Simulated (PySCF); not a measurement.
Computed with PBE-D3(BJ)/def2-TZVP // B3LYP-D3(BJ)/def2-TZVP run with PySCF 2.14.0. Isolated molecules, 0 K electronic values unless said otherwise. 

Reference species (SMILES): `FC(F)F` (neutral, multiplicity 1).

| Property | Value |
|---|---|
| dipole moment | 1.47 D |

Changed species: `FC(F)(F)Br` (whole molecule; the reference has whole molecule).

Question: Give the shifts of the dipole moment.

Answer: the dipole moment decreases by 1.22 D, to 0.25 D.
